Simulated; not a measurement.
## Rock-salt SrS

Calculation: BLYP (PAW).

Settings: plane-wave cutoff 520 eV, 10×10×10 k mesh, Fermi–Dirac smearing 0.01 eV, scalar-relativistic PAW data made under PBE.

Cell (relaxed at this level):

SrS is modelled in the cubic space group Fm-3m (No. 225), the rock salt structure, Pearson symbol cF8. Conventional cell: a = b = c = 6.1430 Å, α = β = γ = 90.00°. Sr on 4a is coordinated by 6 S at 3.071 Å (octahedral). S on 4b has 6 Sr at 3.071 Å (octahedral). (Neighbours: up to the widest gap in distance over summed covalent radii, below 1.35, at either atom; cation-cation and far metal-metal contacts left out.)
(The calculation used a cell of 2 atoms; values per cell refer to that cell.)

```yaml
bulk_modulus: 44.9 GPa
band_gap: 2.70 eV
smallest_direct_gap_on_the_k_points_sampled: 3.14 eV
direct gap at Γ: 3.50 eV
pressure derivative B′ of the bulk modulus: 4.3
```

Spin–orbit coupling is not included.

Static lattice: no zero-point or thermal effects.

The result took very roughly 25 core-seconds.

The program is an electronic-structure code.
